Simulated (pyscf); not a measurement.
`[CH2-][Cl]` + `[FH]` → `[CH3][Cl]` + `[F-]`, a proton transfer (singlet surface; F–H broken, C–H formed). Structures and frequencies: ωB97X-D3(BJ)/def2-SVPD in PySCF. Correlated levels are frozen-core, on RHF or UHF. ΔMP2 is the change of the MP2 total energy from the triple- to the quadruple-zeta basis. Energies in eV from the separated reactants.

Small-basis levels: PySCF, no dispersion term, spherical d functions. AM1 to PM7: differences of heats of formation from MOPAC. GFN2-xTB: tblite. Cost: rough CPU time at the saddle relative to B3LYP/6-31G*, from one job on a shared machine; for so small a system, ratios up to about 2 don't rank the levels (PBE, without exact exchange, isn't inherently dearer than B3LYP).

```tsv
level	barrier	reaction energy	cost
PBE/6-31G*	-0.80	-0.02	2
B3LYP/STO-3G	-0.10	+5.17	0.7
B3LYP/3-21G	-0.55	+1.15	0.8
GFN2-xTB	-0.59	-1.92	–
AM1	0.05	+1.24	–
PM3	-0.61	-0.22	–
PM7	-0.71	-1.23	–
CCSD(T)/def2-TZVPPD + ΔMP2(QZVPPD)	-0.53	-1.24	–
```

Against the last row the barrier runs from -0.27 (PBE/6-31G*) to +0.58 eV (AM1). CCSD(T)/def2-TZVPPD + ΔMP2(QZVPPD) has limits of its own. On the reactant side the descent ends in a bound adduct, 0.72 eV under the separated species and 0.08 eV under the saddle at ωB97X-D3(BJ)/def2-TZVPD. On the product side the descent ends in a bound adduct (not fully relaxed), 0.69 eV under the separated species and 1.53 eV under the saddle at ωB97X-D3(BJ)/def2-TZVPD. At CCSD(T) the saddle lies under the separated reactants, which points to a path from their complex (located at ωB97X-D3(BJ) alone). At ωB97X-D3(BJ) the barrier from the zero used here is -0.64 eV. One saddle was located; it need not be the lowest between these sides. The angle at the transferred H is 177°. The CCSD(T) − MP2 part came from the unnamed code, without density fitting, on the same reference.
